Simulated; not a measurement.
Job for the program: R-r2SCAN/def2-TZVPPD on C2H4 (SMILES C=C) with ghost functions, monomers drawn apart or pushed together. Files ending in .json are basis or fitting sets from the Basis Set Exchange.

Input:
```yaml
crystal:
  periodic: [false, false, false]
  atoms:
    - {symbol: C, position_ang: [0.45191835, 0.47742770, 0.73907895]}
    - {symbol: C, position_ang: [-0.42315524, -0.51408969, 0.63306070]}
    - {symbol: H, position_ang: [1.20961828, 0.46828871, 1.51332629]}
    - {symbol: H, position_ang: [0.44869161, 1.31842951, 0.05561793]}
    - {symbol: H, position_ang: [-1.18062605, -0.52778837, -0.14183392]}
    - {symbol: H, position_ang: [-0.39736614, -1.35251528, 1.31864640]}
basis:
  gaussian:
    orbitals: def2-TZVPPD.json
    ghost_atoms:
      - {symbol: N, position_ang: [-0.97348109, 0.46715288, 4.30776855]}
      - {symbol: C, position_ang: [-0.08498328, -0.37806313, 4.87945790]}
      - {symbol: O, position_ang: [0.73556719, -1.03700865, 4.27727882]}
      - {symbol: H, position_ang: [-0.97787799, 0.57767508, 3.30361190]}
      - {symbol: H, position_ang: [-1.62821997, 0.98297672, 4.86809378]}
      - {symbol: H, position_ang: [-0.17905885, -0.41332815, 5.98048042]}
hamiltonian:
  xc: {name: r2SCAN}
scf: {lower_state_search: off}
```

Task: Predict the final total energy.

Result: -78.5626 hartree.

Task: How many basis functions does it have, and what does it roughly cost on one machine?

Result: 307 functions; very roughly 6 core-seconds.
